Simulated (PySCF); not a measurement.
# CH6N+ (SMILES C[NH3+]): levels of theory compared

Aim: a comparison of 6 runs (HF/STO-3G, HF/3-21G, B3LYP/6-31G*, BLYP/def2-TZVP, wB97M-V/def2-TZVP, wB97X/def2-TZVP) of CH6N+. 

The results are computed with PySCF 2.14.0.

1 further run of the same task is left out (set aside as unsound or not needed).

### Step 1. The structure to begin with

The species is CH6N+ (8 atoms), meant as a singlet with charge +1. As SMILES, `C[NH3+]`. The shape is that of a PBE0-D4/def2-TZVP optimisation.

Bond lengths: C1–N2 1.497 Å, C1–H3 1.087 Å, C1–H4 1.088 Å, C1–H5 1.087 Å, N2–H6 1.023 Å, N2–H7 1.023 Å, N2–H8 1.023 Å. Some angles: C1–N2–H6 111.4°, C1–N2–H7 111.4°, C1–N2–H8 111.4°, N2–C1–H3 108.5°, N2–C1–H4 108.5°, N2–C1–H5 108.5°, H6–N2–H7 107.4°, H6–N2–H8 107.4°, H7–N2–H8 107.4°, H3–C1–H4 110.4°.

### Step 2. The energy at HF/STO-3G (run 1)

Input file calc.py:

```python
from pyscf import gto

system = gto.M(
    atom=[
    ('C', (-0.225100, 0.293000, -0.663400)),
    ('N', (0.218700, -0.284600, 0.644500)),
    ('H', (-0.041000, -0.440800, -1.444600)),
    ('H', (-1.286800, 0.519400, -0.597800)),
    ('H', (0.345600, 1.199300, -0.851500)),
    ('H', (0.065500, 0.371300, 1.413900)),
    ('H', (1.214900, -0.515300, 0.632300)),
    ('H', (-0.291800, -1.142300, 0.866700)),
],
    basis='sto-3g',
    charge=1,
    verbose=4,
    max_memory=1860,
    spin=0,
)

mf = system.RHF()
mf.conv_tol = 1e-10
mf.kernel()
if not mf.converged:
    mf = mf.newton().run(mf.mo_coeff, mf.mo_occ)

energy = mf.e_tot
print(f'total energy: {energy:.8f} hartree')
```

Run with:

```
$ OMP_NUM_THREADS=1 python calc.py
```

The program printed:

```text
PySCF version 2.14.0

[INPUT] num. atoms = 8
[INPUT] num. electrons = 18
[INPUT] charge = 1
[INPUT] spin (= nelec alpha-beta = 2S) = 0
[INPUT] symmetry False subgroup None
[INPUT] Mole.unit = angstrom
[INPUT] Symbol           X                Y                Z      unit          X                Y                Z       unit  Magmom
[INPUT]  1 C     -0.225100000000   0.293000000000  -0.663400000000 AA   -0.425377350640   0.553689754498  -1.253644311036 Bohr   0.0
[INPUT]  2 N      0.218700000000  -0.284600000000   0.644500000000 AA    0.413283103442  -0.537816055051   1.217928487282 Bohr   0.0
[INPUT]  3 H     -0.041000000000  -0.440800000000  -1.444600000000 AA   -0.077478771107  -0.832991275708  -2.729898359547 Bohr   0.0
[INPUT]  4 H     -1.286800000000   0.519400000000  -0.597800000000 AA   -2.431699577090   0.981523749099  -1.129678277265 Bohr   0.0
[INPUT]  5 H      0.345600000000   1.199300000000  -0.851500000000 AA    0.653089348650   2.266348541191  -1.609101795067 Bohr   0.0
[INPUT]  6 H      0.065500000000   0.371300000000   1.413900000000 AA    0.123777061159   0.701655310051   2.671883767523 Bohr   0.0
[INPUT]  7 H      1.214900000000  -0.515300000000   0.632300000000 AA    2.295828268734  -0.973775871988   1.194873828562 Bohr   0.0
[INPUT]  8 H     -0.291800000000  -1.142300000000   0.866700000000 AA   -0.551422083148  -2.158634152091   1.637825632161 Bohr   0.0

nuclear repulsion = 47.9675183145118
number of shells = 12
number of NR pGTOs = 48
number of NR cGTOs = 16
basis = sto-3g
ecp = {}

******** <class 'pyscf.scf.hf.RHF'> ********
method = RHF
initial guess = minao
damping factor = 0
level_shift factor = 0
DIIS = <class 'pyscf.scf.diis.CDIIS'>
diis_start_cycle = 1
diis_space = 8
diis_damp = 0
SCF conv_tol = 1e-10
SCF conv_tol_grad = None
SCF max_cycles = 50
direct_scf = True
direct_scf_tol = 1e-13
Set gradient conv threshold to 1e-05
Initial guess from minao.
init E= -94.8247243683184
  HOMO = -0.390531466820771  LUMO = 0.420584758784207  gap/eV = 22.07160
cycle= 1 E= -94.4346373682438  delta_E= 0.39  |g|= 0.26  |ddm|= 2.93
  HOMO = -0.787956603651488  LUMO = 0.19932057563284  gap/eV = 26.86518
cycle= 2 E= -94.4570673555956  delta_E= -0.0224  |g|= 0.0696  |ddm|= 0.407
  HOMO = -0.772073120328865  LUMO = 0.25197331336533  gap/eV = 27.86572
cycle= 3 E= -94.4585576978916  delta_E= -0.00149  |g|= 0.0149  |ddm|= 0.0897
  HOMO = -0.774287809324141  LUMO = 0.252961133263617  gap/eV = 27.95287
cycle= 4 E= -94.4586663989023  delta_E= -0.000109  |g|= 0.00206  |ddm|= 0.0288
  HOMO = -0.775479977464783  LUMO = 0.25260713279096  gap/eV = 27.97568
cycle= 5 E= -94.4586681948459  delta_E= -1.8e-06  |g|= 0.00044  |ddm|= 0.00314
  HOMO = -0.775451896961327  LUMO = 0.252705817409697  gap/eV = 27.97760
cycle= 6 E= -94.4586682986392  delta_E= -1.04e-07  |g|= 5.52e-05  |ddm|= 0.000872
  HOMO = -0.775472098205187  LUMO = 0.252710457079456  gap/eV = 27.97827
cycle= 7 E= -94.4586683001547  delta_E= -1.52e-09  |g|= 5.16e-06  |ddm|= 0.000117
  HOMO = -0.775472837359181  LUMO = 0.25271035391139  gap/eV = 27.97829
cycle= 8 E= -94.4586683001686  delta_E= -1.4e-11  |g|= 2.28e-07  |ddm|= 1.2e-05
  HOMO = -0.775472912885774  LUMO = 0.252710369341262  gap/eV = 27.97829
Extra cycle  E= -94.4586683001687  delta_E= -1.14e-13  |g|= 4.97e-08  |ddm|= 3.46e-07
converged SCF energy = -94.4586683001687
total energy: -94.45866830 hartree
```

Wall time 2 s (1 thread of Intel Xeon at 2.50GHz (Skylake/Cascade Lake), shared host); peak memory 0.12 GiB.

### Step 3. A single-point energy at HF/3-21G (run 2)

Input file run.py:

```python
from pyscf import gto

mol = gto.M(
    atom='''
C       -0.225100       0.293000      -0.663400
N        0.218700      -0.284600       0.644500
H       -0.041000      -0.440800      -1.444600
H       -1.286800       0.519400      -0.597800
H        0.345600       1.199300      -0.851500
H        0.065500       0.371300       1.413900
H        1.214900      -0.515300       0.632300
H       -0.291800      -1.142300       0.866700
''',
    basis='3-21g',
    verbose=3,
    charge=1,
    spin=0,
    max_memory=1860,
)

mf = mol.RHF()
mf.conv_tol = 1e-10
mf.kernel()
if not mf.converged:
    mf = mf.newton().run(mf.mo_coeff, mf.mo_occ)

e_final = mf.e_tot
print(f'total energy: {e_final:.8f} hartree')
```

Run with:

```
$ OMP_NUM_THREADS=1 python run.py
```

The program printed:

```text
converged SCF energy = -95.0580497065677
total energy: -95.05804971 hartree
```

It took 1.9 s on 1 thread of Intel Xeon at 2.50GHz (Skylake/Cascade Lake), shared host; peak memory 0.12 GiB.

### Step 4. A single-point energy at B3LYP/6-31G(d) (spherical functions) (run 3)

Input file input.py:

```python
# C[NH3+]
from pyscf import gto, dft

molecule = gto.M(
    atom=[
    ('C', (-0.225100, 0.293000, -0.663400)),
    ('N', (0.218700, -0.284600, 0.644500)),
    ('H', (-0.041000, -0.440800, -1.444600)),
    ('H', (-1.286800, 0.519400, -0.597800)),
    ('H', (0.345600, 1.199300, -0.851500)),
    ('H', (0.065500, 0.371300, 1.413900)),
    ('H', (1.214900, -0.515300, 0.632300)),
    ('H', (-0.291800, -1.142300, 0.866700)),
],
    verbose=3,
    charge=1,
    max_memory=1860,
    basis='6-31g*',
)

mf = dft.RKS(molecule, xc='b3lyp')
mf.conv_tol = 1e-10
mf.grids.level = 5
mf.kernel()
if not mf.converged:
    mf = mf.newton().run(mf.mo_coeff, mf.mo_occ)

energy = mf.e_tot
print('E = %.10f Eh' % energy)
```

Run with:

```
$ OMP_NUM_THREADS=1 python input.py
```

The program printed:

```text
converged SCF energy = -96.2127921232097
E = -96.2127921232 Eh
```

Run time: 15 s. Hardware: 1 thread of Intel Xeon at 2.50GHz (Skylake/Cascade Lake), shared host; peak memory 0.25 GiB.

Runs 4 to 5 aren't shown in full; the table further down has their settings and results.

### Step 5. The energy at wB97X/def2-TZVP (run 6)

Input file run.py:

```python
from pyscf import gto, dft

system = gto.Mole()
system.atom = '''
C     -0.225100     0.293000    -0.663400
N      0.218700    -0.284600     0.644500
H     -0.041000    -0.440800    -1.444600
H     -1.286800     0.519400    -0.597800
H      0.345600     1.199300    -0.851500
H      0.065500     0.371300     1.413900
H      1.214900    -0.515300     0.632300
H     -0.291800    -1.142300     0.866700
'''
system.basis = 'def2-tzvp'
system.verbose = 3
system.max_memory = 1860
system.charge = 1
system.build()

mf = dft.RKS(system, xc='wb97x')
mf.grids.level = 5
mf.conv_tol = 1e-10
mf.kernel()
if not mf.converged:
    mf = mf.newton().run(mf.mo_coeff, mf.mo_occ)

energy = mf.e_tot
print('E = %.10f Eh' % energy)
```

Run with:

```
$ OMP_NUM_THREADS=1 python run.py
```

The program printed:

```text
converged SCF energy = -96.2251688703439
E = -96.2251688703 Eh
```

Wall time 49 s (1 thread of Intel Xeon at 2.50GHz (Skylake/Cascade Lake), shared host); peak memory 0.48 GiB.

### Step 6. Overview of the runs

```
run                               level  integration grid  nlc grid  energy (Eh)  HOMO energy (eV)  LUMO energy (eV)  HOMO–LUMO gap (eV)  wall time
  1                           HF/STO-3G                 –         –   -94.458668            -21.10              6.88               27.98        2 s
  2                            HF/3-21G                 –         –   -95.058050            -21.28             -0.28               21.00      1.9 s
  3  B3LYP/6-31G* (spherical functions)                 5         –   -96.212792            -17.11             -5.06               12.05       15 s
  4                      BLYP/def2-TZVP                 5         –   -96.200353            -15.73             -6.34                9.39       36 s
  5                   wB97M-V/def2-TZVP                 5         1   -96.188849            -19.75             -3.86               15.89    2.2 min
  6                     wB97X/def2-TZVP                 5         –   -96.225169            -19.91             -3.05               16.86       49 s
```

### Step 7. Outcome

| quantity | value |
| --- | --- |
| run 6: total energy | -96.22517 Eh |
| run 6: HOMO energy | -19.91 eV |
| run 6: LUMO energy | -3.05 eV |
| run 6: HOMO–LUMO gap | 16.86 eV |

**Reading.** The HOMO–LUMO gap runs from 9.39 eV (BLYP/def2-TZVP) to 27.98 eV (HF/STO-3G). The two ends differ in method and basis. Totals of different functionals can't be ranked against each other. In run 1 the basis is minimal, so the values are rough. All runs together took 3.9 min, the longest 2.2 min.
